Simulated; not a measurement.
# Molecular dynamics of C$_{2}$H$_{2}$Cl$_{3}$F

Input file:

```yaml
crystal:
  periodic: [false, false, false]
  atoms:
    - { symbol: Cl, position_ang: [-1.815412, 0.650991, 1.535446] }
    - { symbol: C, position_ang: [0.154784, 0.571116, -0.571414] }
    - { symbol: Cl, position_ang: [-0.929815, 0.697325, -1.885646] }
    - { symbol: Cl, position_ang: [1.169033, 1.884806, -0.202391] }
    - { symbol: C, position_ang: [0.330306, -0.725465, 0.094176] }
    - { symbol: F, position_ang: [1.482349, -0.81938, 0.832148] }
    - { symbol: H, position_ang: [0.220182, -1.573627, -0.616889] }
    - { symbol: H, position_ang: [-0.611529, -0.685767, 0.814572] }
basis:
  gaussian: { orbitals: def2-SVP }
hamiltonian:
  xc: blyp
  dispersion: d4
md:
  timestep: 0.5
  n_steps: 200
  ensemble: nve
  temperature: 100.0
  initial_velocities: maxwell_boltzmann
  seed: 11224
```

Run as:

```bash
$ dft run input.yaml --threads 2 --pin off --max-ram 3072MiB --backend cpu --events-out ev --progress --plain --runs-dir out
```

It starts at the highest image of a converged band. Of that band: The profile has 2 maxima (images 1, 3) with wells between them (image 2): this band takes more than one step, which may be the mechanism or a detour left from its start path. Neighbouring images differ by up to 2.0 eV, so the band resolves the path poorly. A vibrational analysis at the climbing image gives one clearly imaginary mode, 909i cm⁻¹: a first-order saddle point.

Output, in part (step lines, the closing report, with atoms numbered from 0):

```
md step     0: t =     0.00 fs  T =   100.0 K  F+E_penalty+E_count = -42372.17974692 eV  E_kin = 0.077556 eV  conserved = -42372.10219092 eV  (105 SCF iters)
md step     1: t =     0.50 fs  T =    98.8 K  F+E_penalty+E_count = -42372.17877836 eV  E_kin = 0.076598 eV  conserved = -42372.10217993 eV  (36 SCF iters)
md step     2: t =     1.00 fs  T =    95.2 K  F+E_penalty+E_count = -42372.17595898 eV  E_kin = 0.073819 eV  conserved = -42372.10214027 eV  (36 SCF iters)
md step     3: t =     1.50 fs  T =    90.1 K  F+E_penalty+E_count = -42372.17192109 eV  E_kin = 0.069839 eV  conserved = -42372.10208180 eV  (36 SCF iters)
md step     4: t =     2.00 fs  T =    84.5 K  F+E_penalty+E_count = -42372.16758414 eV  E_kin = 0.065562 eV  conserved = -42372.10202234 eV  (36 SCF iters)
md step     5: t =     2.50 fs  T =    79.8 K  F+E_penalty+E_count = -42372.16387642 eV  E_kin = 0.061895 eV  conserved = -42372.10198146 eV  (36 SCF iters)
md step     6: t =     3.00 fs  T =    76.7 K  F+E_penalty+E_count = -42372.16143518 eV  E_kin = 0.059463 eV  conserved = -42372.10197189 eV  (36 SCF iters)
md step     7: t =     3.50 fs  T =    75.3 K  F+E_penalty+E_count = -42372.16041113 eV  E_kin = 0.058417 eV  conserved = -42372.10199369 eV  (36 SCF iters)
[... lines left out ...]
Total energy: -42373.33259527 eV, -1557.1912511999 hartree
Atom 0 at    -2.267745     0.818184     1.982081 Å, force    -0.385953    -0.384698    -0.117404 eV/Å
Atom 1 at     0.503133     0.453171    -0.894416 Å, force    -0.326807    -2.303868     1.741156 eV/Å
Atom 2 at    -0.784764     0.625085    -2.010326 Å, force    -0.500567     0.230515    -0.845166 eV/Å
Atom 3 at     1.122361     1.879721    -0.171599 Å, force     0.349570     0.504109     0.224048 eV/Å
Atom 4 at     0.703045    -0.822681    -0.344115 Å, force     2.007112     2.746632    -0.306452 eV/Å
Atom 5 at     1.711916    -0.970327     0.604378 Å, force    -1.385838    -0.225990    -1.016362 eV/Å
Atom 6 at     0.440392    -1.657155    -0.983821 Å, force    -0.236741    -0.932578     0.297956 eV/Å
Atom 7 at    -1.302708     1.645993     2.140111 Å, force     0.479224     0.365878     0.022224 eV/Å
Dipole moment:     0.073526     0.059945    -0.141030 e Å
```

The steps, from the saved trajectory:

```
time (fs)  T (K)  potential energy less start (eV)  conserved less start (meV/atom)
      0.0    100                             0.000                             0.00
      3.0     77                             0.018                             0.03
      6.0     75                             0.020                             0.01
      9.0     89                             0.009                             0.03
     12.0    185                            -0.066                             0.04
     15.0    463                            -0.281                             0.10
     18.0   1087                            -0.768                            -0.33
     21.0    633                            -0.408                             0.71
     24.0   1383                            -0.999                            -0.50
     27.0    759                            -0.510                             0.13
     30.0   1115                            -0.788                            -0.04
     33.0   1103                            -0.783                            -0.61
     36.0   1346                            -0.974                            -0.98
     39.0    997                            -0.695                             0.07
     42.0   1008                            -0.704                             0.11
     45.0   1731                            -1.272                            -0.92
     48.0   1207                            -0.858                             0.07
     51.0   1464                            -1.059                            -0.17
     54.0    831                            -0.566                             0.16
     57.0   1387                            -1.003                            -0.52
     60.0    746                            -0.494                             0.90
     63.0   1480                            -1.074                            -0.45
     66.0    782                            -0.528                             0.17
     69.0   1285                            -0.921                            -0.24
     72.0    785                            -0.528                             0.48
     75.0   1388                            -1.006                            -0.80
     78.0    650                            -0.425                             0.18
     81.0   1065                            -0.748                            -0.01
     84.0   1316                            -0.949                            -0.70
     87.0   1651                            -1.212                            -1.08
     90.0   1189                            -0.844                             0.12
     93.0   1243                            -0.886                             0.07
     96.0   1698                            -1.248                            -1.09
     99.0   1287                            -0.926                            -0.64
```

All steps were run. The conserved energy stayed within 1.1 meV per atom of its start (net change -0.96 meV per atom), so the integration is sound. The system heated up, since it started high on the potential surface and ran downhill. A run of 0.1 ps of so small a system gives no equilibrium averages. The orbitals stay closed-shell, which can raise the energy where a bond breaks towards radicals; this wasn't checked here.

The step under study would form Cl1–H8 and break Cl1–C2, C5–H8. These pairs go: Cl1–H8 1.94 → 1.28 Å, Cl1–C2 2.89 → 4.01 Å, C5–H8 1.19 → 4.04 Å. In the last frame they stand as after the step (other bonds may differ from the relaxed reactants and products). It ends as C2HCl2F + ClH. Pairs count as bonded within 1.25 times the sum of covalent radii (0.12 Å more for H–H).

Last frame:

```xyz
8
Properties=species:S:1:pos:R:3
Cl -2.268 0.818 1.982
C 0.503 0.453 -0.894
Cl -0.785 0.625 -2.010
Cl 1.122 1.880 -0.172
C 0.703 -0.823 -0.344
F 1.712 -0.970 0.604
H 0.440 -1.657 -0.984
H -1.303 1.646 2.140
```

The run took 5.5 min on 2 threads of Arm Neoverse V2 (shared host), peak memory 0.16 GiB.
